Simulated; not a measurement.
Program: an electronic-structure code.

The input (input.yaml):

```yaml
crystal:
  periodic: [false, false, false]
  atoms:
    - { symbol: Si, position_ang: [0.021796, 0.023804, 0.009864] }
    - { symbol: H, position_ang: [-0.023797, -0.070735, 1.512446] }
    - { symbol: H, position_ang: [1.422209, 0.001345, -0.521104] }
    - { symbol: H, position_ang: [-0.731568, 1.224887, -0.557185] }
    - { symbol: H, position_ang: [-0.72615, -1.222351, -0.459969] }
magnetization:
  spin_polarized: true
  initial_magnetization: 1
basis:
  gaussian: { orbitals: def2-SVP }
hamiltonian:
  xc: pbe0
md:
  timestep: 0.25
  n_steps: 25
  ensemble: nvt_langevin
  temperature: 700.0
  initial_velocities: maxwell_boltzmann
  seed: 664712
  friction: 0.05
```

Command:

```bash
$ dft run input.yaml --threads 1 --pin off --max-ram 2048MiB --backend cpu --events-out ev --progress --plain --runs-dir out
```

**Question.** Does this input run?

**Answer.** The program refused the input.

```
Error: a molecule whose nuclei and cores have a total charge of 18 cannot have a net charge of 0 together with 1 unpaired electrons
```

Timing: the PBE0/def2-SVP dynamics run behind this (5 atoms in its input) lasted 0.02 s of wall time on one thread of Intel Xeon 6975P-C (Granite Rapids). The host was shared, and the program was a development build.
